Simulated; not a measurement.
The Al1–H2 bond of AlH is stretched (multiplicity 1).


Cores are frozen in the correlated methods.

Codes used: unnamed code (Gaussian basis) for Hartree–Fock, density functionals and correlated methods. Values without a source in brackets are computed.

Energies above the point at 1.662 Å (the B3LYP-D3(BJ) bond length), FCI/cc-pV(T+d)Z (kcal/mol): 3.54 at 1.496 Å; 2.83 at 1.828 Å; 72.24 at 6.648 Å.

### Question
Take the last value as the depth D of a Morse curve D(1 − e^(−a(R − R₀)))², fit a and R₀ to the two near points, and test it at 2.244 and 2.909 Å.

### Answer

With D = 72.2, both near points (counted from the curve's value at 1.662 Å) are met by a = 1.27 Å⁻¹ and R₀ = 1.654 Å, so k = 2Da² = 232 kcal/(mol Å²). The curve then gives 20.0 and 45.7 kcal/mol; the level itself gives 20.0 and 47.9, so Morse is off by 0.0 and -2.1.

The program is a code for electronic structure.
